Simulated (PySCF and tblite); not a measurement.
Results of a calculation; reference values are marked as such.
Molecule: C4H9N, numbered as in [CH2:1]1[CH2:2][CH2:3][NH:4][CH2:5]1.

The ring 1–2–3–4–5 is held at Altona–Sundaralingam phase angles P (ν_j = ν_max cos(P + 144°(j − 2)), ν_j about the bond from ring atom j to j + 1, counted from 0) and the rest relaxed at GFN2-xTB. Energies: PBE0/pcSseg-1 + D3(BJ). Programs: tblite and PySCF.

Question: Give the DFT energy and dipole along the phase angle P.

Answer: 
| phase angle P ° | E kcal/mol | dipole D | amplitude ° |
| --- | --- | --- | --- |
| 0 | 0.00 | 0.97 | 45 |
| 36 | 0.00 | 0.97 | 45 |
| 72 | 0.53 | 1.12 | 42 |
| 108 | 0.89 | 1.33 | 39 |
| 144 | 0.50 | 1.38 | 39 |
| 180 | 0.01 | 1.30 | 40 |
| 216 | 0.01 | 1.30 | 40 |
| 252 | 0.48 | 1.38 | 39 |
| 288 | 0.88 | 1.34 | 39 |
| 324 | 0.54 | 1.12 | 42 |

Question: How free is the pseudorotation?

Answer: The sampled points span 0.89 kcal/mol, from P = 0° to P = 108°; RT at 298 K is 0.59 kcal/mol, so it is hindered but fast.

Timing: the calculation behind this (14 atoms in its input) took 1.9 min on one thread of AMD EPYC 9R45, with a peak memory of 0.76 GiB. The host was shared, so the time is rough.
